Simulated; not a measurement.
LuBrO:
```
CELL_PARAMETERS angstrom
      3.78087     0.00000     0.00000
      0.00000     3.78087     0.00000
      0.00000     0.00000     9.44718
ATOMIC_POSITIONS crystal
  Lu 0.00000 0.50000 0.38212
  Lu 0.50000 0.00000 0.61788
  Br 0.50000 0.00000 0.20377
  Br 0.00000 0.50000 0.79623
  O  0.00000 0.00000 0.50000
  O  0.50000 0.50000 0.50000
```

This is the PBE-relaxed structure.

All from PBE (plane waves, PAW), unless another level is named. Predict the band gap.

4.30 eV (direct).

Predict the formation energy from the elements (no fitted shifts).

-2.81 eV/atom.

Next, the valence-band maximum?

at Γ.

Space group P4/nmm. A phase with this formula and space group has been measured at room temperature (as given in COD 2214421: Acta Crystallographica Section E 63, i156 (2007)). The PBE relaxation kept the symmetry of its start; its stability against distortions is not shown here. The volume lies 14 % above the measured one (room temperature; 293 K; as given in COD 2214421: Acta Crystallographica Section E 63, i156 (2007)). A crystal of weakly bound layers computed without a dispersion correction: the cell and the soft elastic constants depend strongly on that. The references are the lowest solids computed at this level, not always the standard phases (solids in place of the gases). Scalar-relativistic: spin–orbit coupling is off unless named, which matters more the heavier the elements.

Potentials: the later of the program's two PAW sets.
